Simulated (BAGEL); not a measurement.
# PBE0/aug-cc-pVDZ (density fitting with qzvpp-jkfit) run of BPH4Cl− (SMILES P[BH2-]Cl)

Aim: the energy change on altering one bond length of BPH4Cl− at PBE0/aug-cc-pVDZ (density fitting with qzvpp-jkfit), from 2 runs. 

The calculation is run with BAGEL 1.2.2.

## (1) The system as given

BPH4Cl− has 7 atoms, charge -1, and is taken as a singlet. As SMILES, `P[BH2-]Cl`. The shape is that of a GFN2-xTB optimisation. This is one conformer, not always the lowest.

Bond lengths: P1–B2 1.984 Å, B2–Cl3 1.855 Å, P1–H4 1.383 Å, P1–H5 1.384 Å, B2–H6 1.199 Å, B2–H7 1.201 Å. Angles: P1–B2–Cl3 106.9°, P1–B2–H6 110.8°, P1–B2–H7 108.7°, Cl3–B2–H6 108.2°, Cl3–B2–H7 108.1°, B2–P1–H4 98.3°, B2–P1–H5 96.7°, H6–B2–H7 113.9°, H4–P1–H5 91.2°.

## (2) A single-point energy at PBE0/aug-cc-pVDZ (density fitting with qzvpp-jkfit)

Input file job.json:

```json
{ "bagel": [

{
  "title": "molecule",
  "basis": "aug-cc-pvdz.json",
  "df_basis": "qzvpp-jkfit",
  "angstrom": true,
  "geometry": [
    { "atom": "P", "xyz": [   -1.254890,    0.303230,   -0.113500 ] },
    { "atom": "B", "xyz": [    0.635280,   -0.030820,    0.389500 ] },
    { "atom": "Cl", "xyz": [    0.664850,   -1.615020,    1.354400 ] },
    { "atom": "H", "xyz": [   -1.363360,   -0.640060,   -1.119330 ] },
    { "atom": "H", "xyz": [   -1.001300,    1.302730,   -1.037310 ] },
    { "atom": "H", "xyz": [    1.315820,   -0.173880,   -0.586990 ] },
    { "atom": "H", "xyz": [    1.003600,    0.853800,    1.113230 ] }
  ]
},
{ "title": "ks", "xc_func": "pbe0", "charge": -1 },
{ "title": "print", "file": "orbitals.molden", "orbitals": true }

]}
```

The basis set aug-cc-pVDZ is read from a file made from the Basis Set Exchange's data (not shown).

Command:

```console
BAGEL_NUM_THREADS=1 BAGEL job.json > job.out
```

Log:

```text
* using 1 threads per process

  ===============================================================
  ===============================================================

  *** Geometry ***

  { "atom" : "P", "xyz" : [     -2.371398,      0.573022,     -0.214484 ] },
  { "atom" : "B", "xyz" : [      1.200505,     -0.058241,      0.736048 ] },
  { "atom" : "Cl", "xyz" : [      1.256384,     -3.051945,      2.559445 ] },
  { "atom" : "H", "xyz" : [     -2.576377,     -1.209538,     -2.115227 ] },
  { "atom" : "H", "xyz" : [     -1.892183,      2.461803,     -1.960232 ] },
  { "atom" : "H", "xyz" : [      2.486539,     -0.328586,     -1.109250 ] },
  { "atom" : "H", "xyz" : [      1.896529,      1.613448,      2.103700 ] },

  Number of auxiliary basis functions:      403

  Since a DF basis is specified, we compute 2- and 3-index integrals:
    o Being stored without compression. Storage requirement is 0.041 GB

  Number of basis functions:      113
  Number of electrons      :       41

    * METHOD: MOLECULE                             0.16

  *** Kohn-Sham DFT ***

    * Removing 12033 points whose weight is below 1.00e-10
    * Grid points: 92309

  === Nuclear Repulsion ===
   125.2316167133

       - DIIS with orbital gradients will be used.

  === KS iteration (pbe0 / aug-cc-pvdz.json) ===
      0       -807.87275911          0.07025784           0.33
      1       -804.88741894          0.11275705           0.32
      2       -789.02116037          0.12174733           0.32
      3       -796.62637404          0.18209503           0.32
      4       -826.92418934          0.04867502           0.32
      5       -827.92511541          0.03323641           0.32
      6       -828.50764448          0.00945567           0.32
      7       -828.57168178          0.00451465           0.32
      8       -828.58480488          0.00057854           0.32
      9       -828.58520917          0.00011320           0.32
     10       -828.58521802          0.00003780           0.33
     11       -828.58521882          0.00000924           0.33
     12       -828.58521887          0.00000294           0.33
     13       -828.58521888          0.00000064           0.33
     14       -828.58521888          0.00000022           0.33
     15       -828.58521888          0.00000009           0.33
     16       -828.58521888          0.00000002           0.34
     17       -828.58521888          0.00000001           0.33
     18       -828.58521888          0.00000001           0.34
    * SCF iteration converged.

    * Permanent dipole moment:
           (    0.168216,     0.169381,     0.204652) a.u.

    * METHOD: KS                                   6.70

    * METHOD: PRINT                                0.02

  ===============================================================
```

It took 7.2 s on 1 thread of Arm Neoverse V2, shared host; peak memory 0.48 GiB.

## (3) The distorted shape at the same level

Input file job.json:

```json
{ "bagel" : [

{
  "title" : "molecule",
  "basis" : "aug-cc-pvdz.json",
  "df_basis" : "qzvpp-jkfit",
  "angstrom" : true,
  "geometry" : [
    { "atom" : "P", "xyz" : [   -2.199965,    0.470253,   -0.364997 ] },
    { "atom" : "B", "xyz" : [    0.635280,   -0.030820,    0.389500 ] },
    { "atom" : "Cl", "xyz" : [    0.664850,   -1.615020,    1.354400 ] },
    { "atom" : "H", "xyz" : [   -2.308435,   -0.473037,   -1.370827 ] },
    { "atom" : "H", "xyz" : [   -1.946375,    1.469753,   -1.288807 ] },
    { "atom" : "H", "xyz" : [    1.315820,   -0.173880,   -0.586990 ] },
    { "atom" : "H", "xyz" : [    1.003600,    0.853800,    1.113230 ] }
  ]
},
{
  "title" : "ks",
  "xc_func" : "pbe0",
  "charge" : -1
},
{
  "title" : "print",
  "file" : "orbitals.molden",
  "orbitals" : true
}

]}
```

The basis set aug-cc-pVDZ is read from a file made from the Basis Set Exchange's data (not shown).

Command:

```console
BAGEL_NUM_THREADS=1 BAGEL job.json > job.out
```

Log:

```text
* using 1 threads per process

  ===============================================================
  ===============================================================

  *** Geometry ***

  { "atom" : "P", "xyz" : [     -4.157331,      0.888649,     -0.689744 ] },
  { "atom" : "B", "xyz" : [      1.200505,     -0.058241,      0.736048 ] },
  { "atom" : "Cl", "xyz" : [      1.256384,     -3.051945,      2.559445 ] },
  { "atom" : "H", "xyz" : [     -4.362310,     -0.893910,     -2.590488 ] },
  { "atom" : "H", "xyz" : [     -3.678116,      2.777431,     -2.435492 ] },
  { "atom" : "H", "xyz" : [      2.486539,     -0.328586,     -1.109250 ] },
  { "atom" : "H", "xyz" : [      1.896529,      1.613448,      2.103700 ] },

  Number of auxiliary basis functions:      403

  Since a DF basis is specified, we compute 2- and 3-index integrals:
    o Being stored without compression. Storage requirement is 0.041 GB

  Number of basis functions:      113
  Number of electrons      :       41

    * METHOD: MOLECULE                             0.16

  *** Kohn-Sham DFT ***

    * Removing 10672 points whose weight is below 1.00e-10
    * Grid points: 93670

  === Nuclear Repulsion ===
   105.9843182894

       - DIIS with orbital gradients will be used.

  === KS iteration (pbe0 / aug-cc-pvdz.json) ===
      0       -800.16029112          0.06678502           0.34
      1       -808.66646127          0.09172143           0.33
      2       -778.27289580          0.08432755           0.34
      3       -782.69694438          0.11401650           0.34
      4       -824.36484741          0.06439803           0.34
      5       -828.34338782          0.01742164           0.35
      6       -828.50613808          0.00642570           0.35
      7       -828.52897380          0.00195807           0.35
      8       -828.53084822          0.00039154           0.35
      9       -828.53093196          0.00014954           0.36
     10       -828.53094681          0.00002222           0.38
     11       -828.53094716          0.00000710           0.38
     12       -828.53094720          0.00000225           0.36
     13       -828.53094720          0.00000085           0.45
     14       -828.53094720          0.00000035           0.35
     15       -828.53094720          0.00000011           0.34
     16       -828.53094720          0.00000004           0.35
     17       -828.53094720          0.00000001           0.35
     18       -828.53094720          0.00000001           0.35
    * SCF iteration converged.

    * Permanent dipole moment:
           (   -0.597689,     0.493493,    -0.170500) a.u.

    * METHOD: KS                                   7.23

    * METHOD: PRINT                                0.02

  ===============================================================
```

It took 7.8 s on 1 thread of Arm Neoverse V2, shared host; peak memory 0.48 GiB.

## (4) Summary of results

At PBE0/aug-cc-pVDZ (density fitting with qzvpp-jkfit):

| quantity | value |
| --- | --- |
| first shape: total energy | -828.58522 Eh |
| first shape: HOMO energy | -1.67 eV |
| first shape: LUMO energy | 3.22 eV |
| first shape: HOMO–LUMO gap (to an unbound level, set by the basis) | 4.90 eV |
| distorted shape: total energy | -828.53095 Eh |
| distorted shape: HOMO energy | -1.04 eV |
| distorted shape: LUMO energy | 3.12 eV |
| distorted shape: HOMO–LUMO gap (to an unbound level, set by the basis) | 4.16 eV |
| energy change with the P1–B2 bond stretched from 1.984 to 2.976 Å | 1.477 eV |

What this shows: With the P1–B2 bond stretched from 1.984 to 2.976 Å the energy rises by 1.48 eV (34 kcal/mol). The first shape isn't relaxed at this level, so the change isn't measured from a minimum.
